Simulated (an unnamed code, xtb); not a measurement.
# C4H11N: which of two isomers lies lower

Structure X is `CCNCC`, a singlet and structure Y is `CC(C)(C)N`, a singlet. Both are isolated molecules in the gas phase, relaxed with PBE-D3(BJ)/def2-SVP; the shapes shown needn't be the lowest conformers.

X (Å):

| atom | x (Å) | y (Å) | z (Å) |
| --- | --- | --- | --- |
| C | -1.0878 | 0.2665 | 0.9354 |
| C | -0.0066 | -0.1279 | -0.0652 |
| C | 0.5339 | -0.2778 | -2.4448 |
| C | -0.0003 | -0.0348 | -3.8523 |
| N | -0.4584 | 0.0560 | -1.4353 |
| H | -1.3345 | 1.3467 | 0.8535 |
| H | -0.7597 | 0.0805 | 1.9773 |
| H | -2.0184 | -0.3057 | 0.7482 |
| H | 0.9417 | 0.4328 | 0.1650 |
| H | 0.2498 | -1.2035 | 0.0673 |
| H | -0.7593 | 1.0315 | -1.5652 |
| H | 1.5038 | 0.2768 | -2.3094 |
| H | 0.7931 | -1.3542 | -2.3248 |
| H | -0.2282 | 1.0405 | -4.0142 |
| H | -0.9364 | -0.6050 | -4.0169 |
| H | 0.7388 | -0.3354 | -4.6212 |

Y (Å):

```
atom    x (Å)    y (Å)    z (Å)
   C  -0.7862  -0.5530  -1.7419
   C   0.5476  -0.1590  -1.0876
   C   1.0905  -1.3328  -0.2568
   C   0.3397   1.0720  -0.1784
   N   1.5131   0.0962  -2.1736
   H  -1.5496  -0.8053  -0.9789
   H  -0.6433  -1.4267  -2.4077
   H  -1.1867   0.2817  -2.3553
   H   1.2566  -2.2162  -0.9041
   H   2.0607  -1.0675   0.2142
   H   0.3881  -1.6103   0.5545
   H  -0.3879   0.8728   0.6364
   H   1.2976   1.3780   0.2926
   H  -0.0404   1.9339  -0.7664
   H   2.4079   0.3965  -1.7609
   H   1.1885   0.9029  -2.7259
```

Energies in hartree; the thermal terms are from GFN2-xTB frequencies at re-optimised GFN2-xTB minima (ideal gas, soft modes damped towards free rotors, one conformer each, 298.15 K, 1 atm) and include the zero-point energy:

|  | X | Y |
| --- | --- | --- |
| E, CCSD(T)/def2-SVP | −213.009687 | −213.025331 |
| E, MP2/def2-SVP | −212.916990 | −212.934347 |
| E, MP2/def2-TZVPP | −213.320405 | −213.339311 |
| zero-point energy | 0.146501 | 0.146255 |
| H(298 K) − E | 0.154475 | 0.154261 |
| G(298 K) − E | 0.116185 | 0.116877 |

Correct the CCSD(T) difference for the basis set by the MP2 change, then work out ΔE, ΔE₀, ΔH and ΔG for X → Y in kJ/mol (1 Eh = 2625.50 kJ/mol) and the equilibrium ratio [Y]/[X].

1. Differences Y − X: CCSD(T) −0.015644, MP2 in the small set −0.017357, MP2 in the large set −0.018906 Eh.
2. ΔE = −0.015644 + (−0.018906 − (−0.017357)) = −0.017193 Eh = −45.14 kJ/mol.
3. ΔE₀ = ΔE + ΔZPE = −0.017193 + (−0.000246) Eh = −45.79 kJ/mol.
4. ΔH = ΔE + (−0.000214) Eh = −45.70 kJ/mol.
5. ΔG = ΔE + (+0.000692) Eh = −43.32 kJ/mol, so ΔS = (ΔH − ΔG)/T = −8.0 J/(mol K).
6. kT = 0.9442 mEh, so K = [Y]/[X] = exp(−ΔG/kT) = exp(+17.48) ≈ 3.9 × 10^7.

Structure Y is favoured at this temperature. An error of 4 kJ/mol in ΔG would change K by a factor of 5. Mirror images and further conformers aren't counted.

As drawn, Y has 1 C–C, 1 N–H in place of 1 C–N, 1 C–H.

Other levels gave ΔE = −13.8 (GFN2-xTB); −8.7 (HF/STO-3G, GFN2-xTB geometries); −34.8 (r2SCAN-D4/def2-SVP, GFN2-xTB geometries); −30.0 (PBE-D3(BJ)/def2-SVP); −22.3 (HF/def2-SVP); −45.6 (MP2/def2-SVP); −41.1 (CCSD(T)/def2-SVP) kJ/mol. The correlated steps freeze 5 core orbitals. Programs: unnamed code, xtb 6.7.1.

Wall time of the runs with 16 atoms in the input: unnamed code (10 runs), 0.16 to 8.7 s each. They ran on 2 threads of Intel Xeon 6975P-C (Granite Rapids). The times give a sense of scale. The hosts were shared, so the times are rough. The unnamed code was a development build.
